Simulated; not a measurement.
## Rock-salt InTe (high-pressure phase)

These are PBE (plane waves, PAW) values and carry that method's errors.

Numerical settings: plane-wave cutoff 500 eV, scalar-relativistic PAW data made under PBE.

Cell (relaxed at this level):

```
CELL_PARAMETERS angstrom
      0.00000     3.14371     3.14371
      3.14371     0.00000     3.14371
      3.14371     3.14371     0.00000
ATOMIC_POSITIONS crystal
  In 0.00000 0.00000 0.00000
  Te 0.50000 0.50000 0.50000
```

```json
{
 "volume_per_atom": "31.07 Å³/atom",
 "lattice_parameter_a": "6.287 Å"
}
```

Note: the volume lies 6 % above that of the published cell.

Spin–orbit coupling is not included.

Static lattice: no zero-point or thermal effects.

Computing time: around 11 core-seconds (rough).
